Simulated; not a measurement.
Worked example: the barrier

An elementary step of CH3FO3, closed shell (CH₂O₃ ([O][C]([OH])[OH]) + HF → CH₂O₃ ([O][C]([OH])[OH]) + HF; bonds formed: H1–F7, O5–H6; bonds broken: H1–O2, H6–F7). “Start” is the structure reached by relaxing down from the saddle towards the reactants; PBE0-D4/def2-TZVP structures. The saddle:

H1  (-0.269, 0.343, -1.412)
O2  (0.145, -0.647, -1.028)
C3  (0.197, -0.463, 0.215)
O4  (0.644, -1.445, 0.957)
O5  (-0.160, 0.621, 0.778)
H6  (-0.488, 1.259, -0.091)
F7  (-0.695, 1.492, -1.300)
H8  (0.626, -1.161, 1.880)
(Å)

Program: an electronic-structure code. Basis: def2-TZVPP and def2-QZVPP. Cores are frozen in the correlated methods.

Energies in eV:

| quantity | saddle | start |
| --- | --- | --- |
| Hartree–Fock, triple zeta (X = 3) | -9900.08173 | -9900.87948 |
| Hartree–Fock, quadruple zeta (X = 4) | -9900.51646 | -9901.32099 |
| MP2 correlation, X = 3 | -31.22259 | -30.83373 |
| MP2 correlation, X = 4 | -33.78294 | -33.39978 |
| CCSD(T) correlation, X = 3 | -32.42598 | -32.07161 |

(1) Work out the barrier at the basis limit: extrapolate Hartree–Fock as E(X) = E∞ + A exp(−7.88 √X) and the MP2 correlation as E(X) = E∞ + B X^−2.97 (the exponents that Neese and Valeev fitted for def2-TZVPP and QZVPP), then add CCSD(T) − MP2 in triple zeta.

The T1 diagnostic stays at or below 0.015.

Results:

(1) Each step is linear, so take the differences first (saddle − start): Hartree–Fock 0.79775 (X = 3) and 0.80453 (X = 4); MP2 correlation -0.38886 and -0.38316; CCSD(T) correlation -0.35437.
Two points give E∞ = E(4) + w [E(4) − E(3)], with w = 1/(exp(7.88 (2 − √3)) − 1) = 0.1377 for Hartree–Fock and w = 1/((4/3)^2.97 − 1) = 0.7407 for the correlation.
Hartree–Fock: 0.80453 + 0.1377 × 0.00678 = 0.8055 eV.
MP2 correlation: -0.38316 + 0.7407 × 0.00570 = -0.3789 eV.
CCSD(T) − MP2: -0.35437 − (-0.38886) = 0.0345 eV.
Sum: 0.8055 + (-0.3789) + 0.0345 = 0.4611 eV, or 10.63 kcal/mol. Plain CCSD(T) in triple zeta gives 0.4434 eV, so the larger basis shifts the result by 0.0177 eV.

Labels in which every atom is bracketed show which atoms are joined, not bond orders.

For scale, one of the runs: CCSD(T)/def2-TZVPP, 197 basis functions, launched by `dft run in.yaml --threads 4 --pin off --events-out ev --progress --plain --max-ram 9574MiB`. The run took 50 s on 4 CPU threads of an Arm Neoverse V2 (shared host), with 2.7 GiB of host memory at its peak.
